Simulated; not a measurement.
Chalcopyrite CdSnP2 was calculated with r²SCAN-D4 (PAW).

Numerical settings: plane-wave cutoff 560 eV, 8×8×8 k mesh, Fermi–Dirac smearing 0.01 eV, scalar-relativistic PAW data made under PBE.

Equation-of-state points:

| V (Å³/atom) | E − E_lowest (meV/atom) |
|---|---|
| 24.233 | 9.00 |
| 24.738 | 2.14 |
| 25.243 | 0.00 |
| 25.748 | 2.08 |
| 26.253 | 7.94 |

Task: Fit the third-order Birch–Murnaghan equation and give B0 and B′.

Result: V0 = 25.237 Å³/atom, B0 = 67.0 GPa, B′ = 4.6 (fit to the energies at full precision).

Shape and atoms are relaxed at each volume.

Note: the relaxation could not lower the start's symmetry, so the cell can be a saddle point above a distorted one; the bulk modulus comes from volumes at which shape and atoms were relaxed.

Spin–orbit coupling is not included.

Computed values are for the static lattice.

The program is a first-principles code.
